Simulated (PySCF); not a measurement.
## Calibrating a computed adiabatic ionisation energy

These are calculated values, ωB97X-D3(BJ)/ma-def2-TZVP in PySCF (grid level 2) at geometries from PBE0-D3(BJ)/def2-SVP. The prefix ma- adds one diffuse s and one diffuse p function on all atoms but H. ωB97X-D3(BJ) is ωB97X-V with D3(BJ) in place of VV10. Zero-point energies come from unscaled PBE0-D3(BJ)/def2-SVP harmonic frequencies.

| molecule | computed / eV | measured / eV |
| --- | --- | --- |
| 5-methyl-1,3-cyclopentadiene, `CC1C=CC=C1` (C6H8) | 8.20 | 8.45 |
| isoprene, `C=CC(=C)C` (C5H8) | 8.59 | 8.86 |
| 2-methyl-1-pentene, `C=C(C)CCC` (C6H12) | 8.79 | ? |
| 3,3-dimethylcyclopropene, `CC1(C)C=C1` (C5H8) | 8.85 | 8.80 |
| 1,3-pentadiyne, `C#CC#CC` (C5H4) | 9.23 | 9.50 |
| `CC#CC` (C4H6) | 9.30 | 9.58 |
| 1-butene, `C=CCC` (C4H8) | 9.37 | 9.55 |
| cyclohexane, `C1CCCCC1` (C6H12) | 9.82 | 9.88 |
| methane, `C` (CH4) | 12.57 | 12.61 |

Q: Fit a straight line to the complete rows and predict the measured value of `C=C(C)CCC` (C6H12).

A: measured = 0.567 + 0.9574·computed (8 points, rms 0.11 eV, correlation 0.996). At 8.79 this gives 8.98 eV; the measured value is 9.08 eV, so the fit is off by 0.10.

Measured values: NIST Chemistry WebBook, evaluated or the median of agreeing entries.

(2-methyl-1-pentene) Hardware: 1 thread of Arm Neoverse V1, shared with other jobs. Command: `OMP_NUM_THREADS=1 python redox_run.py task.json out`. Structures, frequencies and single points: 33 min.
